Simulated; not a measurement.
Born–Oppenheimer molecular dynamics of F2H2Si (5 atoms, charge 0, multiplicity 1). It starts at the highest image of a converged band. Of that band: Neighbouring images differ by up to 1.8 eV, so the band resolves the path poorly. A vibrational analysis at the climbing image gives one clearly imaginary mode, 1212i cm⁻¹: a first-order saddle point.

Computed with an electronic-structure code, RKS B3LYP-D4/def2-SVP.

```json
{"ensemble": "NVE (velocity Verlet)", "time step": "0.5 fs", "steps asked": "200", "starting velocities drawn for": "300 K", "seed": "10781"}
```

First frame:

```xyz
5
Properties=species:S:1:pos:R:3
Si 0.199 -0.054 -0.394
F 0.921 0.020 1.424
H 1.612 0.050 0.492
F -0.755 1.267 -0.433
H -0.795 -1.177 -0.252
```

Task: What does the run give?

Result: The run went to its last step.

```
steps done                                               : 200
time covered                                             : 100 fs
mean temperature over the second half                    : 863 K
spread of the potential energy over the second half      : 5.1 meV per atom
mean potential energy of the second half above the start : -43.6 meV per atom
```

The conserved energy stayed within 0.03 meV per atom of its start (net change 0.0036 meV per atom), so the integration is sound. The kinetic energy rose, since the run started high on the potential surface and went downhill. It ends in pieces (FH + FHSi), so much of that is their flight and rotation, not heat. A run of 0.1 ps of so small a system gives no equilibrium averages. The orbitals stay closed-shell, which can raise the energy where a bond breaks towards radicals; this wasn't checked here.

Task: What happens to the structure?

Result: Between its relaxed ends the band would form F2–H3 and break Si1–F2, Si1–H3. These pairs go: F2–H3 1.16 → 0.93 Å, Si1–F2 1.96 → 3.58 Å, Si1–H3 1.67 → 3.69 Å. In the last frame they stand as after the step (other bonds may differ from the relaxed reactants and products). It ends as FH + FHSi. Pairs count as bonded within 1.25 times the sum of covalent radii (0.12 Å more for H–H). The details hang on the random start.

Task: How do temperature and energy run in time?

Result: 
```json
{"time (fs)": "0.0", "T (K)": "300", "potential energy less start (eV)": "0.000", "conserved less start (meV/atom)": "0.00"}
{"time (fs)": "8.0", "T (K)": "242", "potential energy less start (eV)": "0.023", "conserved less start (meV/atom)": "0.03"}
{"time (fs)": "16.0", "T (K)": "896", "potential energy less start (eV)": "-0.231", "conserved less start (meV/atom)": "0.00"}
{"time (fs)": "24.0", "T (K)": "1378", "potential energy less start (eV)": "-0.418", "conserved less start (meV/atom)": "-0.01"}
{"time (fs)": "32.0", "T (K)": "1255", "potential energy less start (eV)": "-0.370", "conserved less start (meV/atom)": "0.01"}
{"time (fs)": "40.0", "T (K)": "1026", "potential energy less start (eV)": "-0.282", "conserved less start (meV/atom)": "0.01"}
{"time (fs)": "48.0", "T (K)": "888", "potential energy less start (eV)": "-0.228", "conserved less start (meV/atom)": "0.02"}
{"time (fs)": "56.0", "T (K)": "963", "potential energy less start (eV)": "-0.257", "conserved less start (meV/atom)": "0.01"}
{"time (fs)": "64.0", "T (K)": "912", "potential energy less start (eV)": "-0.237", "conserved less start (meV/atom)": "0.01"}
{"time (fs)": "72.0", "T (K)": "813", "potential energy less start (eV)": "-0.199", "conserved less start (meV/atom)": "0.02"}
{"time (fs)": "80.0", "T (K)": "899", "potential energy less start (eV)": "-0.232", "conserved less start (meV/atom)": "0.01"}
{"time (fs)": "88.0", "T (K)": "763", "potential energy less start (eV)": "-0.180", "conserved less start (meV/atom)": "0.02"}
{"time (fs)": "96.0", "T (K)": "833", "potential energy less start (eV)": "-0.206", "conserved less start (meV/atom)": "0.00"}
```

The run took 2.9 min on 1 thread of Arm Neoverse V2, on a shared host, peak memory 0.096 GiB.
